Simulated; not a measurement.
Born–Oppenheimer molecular dynamics of C₂H₄ClF (8 atoms, charge 0, multiplicity 1). It starts at the highest image of a converged band. Of that band: Neighbouring images differ by up to 1.7 eV, so the band resolves the path poorly. A vibrational analysis at the climbing image gives one clearly imaginary mode, 1461i cm⁻¹: a first-order saddle point.

These are results of RKS B3LYP-D4/STO-3G, not measurements.

* ensemble: NVE (velocity Verlet)
* time step: 0.5 fs
* steps asked: 200
* starting velocities drawn for: 300 K
* seed: 10227

First frame:

```xyz
8
Properties=species:S:1:pos:R:3
Cl -1.499 -0.938 1.387
C -0.360 0.235 -0.720
F -0.591 -0.678 -1.670
H -1.091 1.080 -0.686
C 0.775 0.143 0.180
H 1.570 -0.544 -0.138
H 1.123 1.112 0.563
H 0.073 -0.410 1.084
```

Problem. How far do the bonds stretch over the last three quarters of this one trajectory? (Pairs bonded in most of those frames.)

Solution. 
```
  bond  mean (Å)  spread (Å)  shortest  longest
Cl1–C2     1.948       0.164      1.70     2.42
 C2–F3     1.408       0.070      1.29     1.51
 C2–H4     1.126       0.017      1.09     1.16
 C2–C5     1.641       0.145      1.41     1.90
 C5–H6     1.109       0.029      1.06     1.16
 C5–H7     1.112       0.022      1.07     1.17
 C5–H8     1.109       0.046      1.03     1.18
```

Mean temperature of the second half: 1993 K. The conserved energy stayed within 0.34 meV per atom of its start (net change -0.31 meV per atom), so the integration is sound. The system heated up, since it started high on the potential surface and ran downhill. A run of 0.1 ps of so small a system gives no equilibrium averages. The orbitals stay closed-shell, which can raise the energy where a bond breaks towards radicals; this wasn't checked here. Limits of this set-up: minimal basis.

Time of the run: 4.4 min on 1 thread of Arm Neoverse V1, on a shared host, peak memory 0.19 GiB.
